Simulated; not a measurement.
## Relaxing BIr₂

Computed with DFT PBE, scalar-relativistic, plane waves, PAW. Cutoff 420 eV, Γ-centred k mesh, Gaussian smearing, no spin polarisation in the final step.

The start puts BIr₂ on the ThSi2 structure type (I4_1/amd, No. 141), with B in place of Th, Ir in place of Si, at a guessed volume.

```yaml
crystal:
  lattice:
    - [-1.69231, 1.69231, 5.88411]
    - [1.69231, -1.69231, 5.88411]
    - [1.69231, 1.69231, -5.88411]
  atoms:
    - { symbol: B, position: [0.00000, 0.00000, 0.00000] }
    - { symbol: B, position: [0.75000, 0.25000, 0.50000] }
    - { symbol: Ir, position: [0.41650, 0.41650, 0.00000] }
    - { symbol: Ir, position: [0.16650, 0.66650, 0.50000] }
    - { symbol: Ir, position: [0.33350, 0.83350, 0.50000] }
    - { symbol: Ir, position: [0.58350, 0.58350, 0.00000] }
```

Cell and atoms relax at zero pressure; the relaxation can't lower the symmetry of the start. After a coarse first stage the cell is made exact in the group found at 0.06 Å.

The zero of energy is the elements' standard structures at the same level; no fitted shifts are applied.

Q: Which crystal results?

A: It keeps I4_1/amd (No. 141), but not the shape of the type it started on. Conventional cell: a = 2.730 Å, c = 19.546 Å. B is coordinated by 8 Ir at 2.33 Å and 4 B at 2.73 Å; Ir is coordinated by 4 B at 2.33 Å and 7 Ir at 2.60–2.73 Å.

```xyz
6
Lattice="-1.3651 1.3651 9.7732 1.3651 -1.3651 9.7732 1.3651 1.3651 -9.7732" Properties=species:S:1:pos:R:3 pbc="T T T"
B     0.0000    0.0000    0.0000
B     0.0000    1.3651    4.8866
Ir    0.0000    0.0000    8.4722
Ir    1.3651    0.0000    3.5856
Ir    1.3651    0.0000    6.1876
Ir    0.0000    0.0000   11.0742
```

Q: What are its volume, energy, density and gap?

A: The volume per atom is 12.14 Å³. The density is 18.02 g/cm³, the energy over the elements is 0.08 eV/atom and the gap on the 20×20×20 mesh is 0 eV (a metal).

The final run used a 20×20×20 mesh on its 6-atom cell and 0.10 eV smearing. For metals, differences of a few meV/atom aren't resolved. Spin–orbit coupling is left out. A structure relaxed within its symmetry needn't be a true minimum.

Cost: 3 runs of about 5.4 core-minutes in all, on Intel Xeon 6975P-C (Granite Rapids) (shared hosts).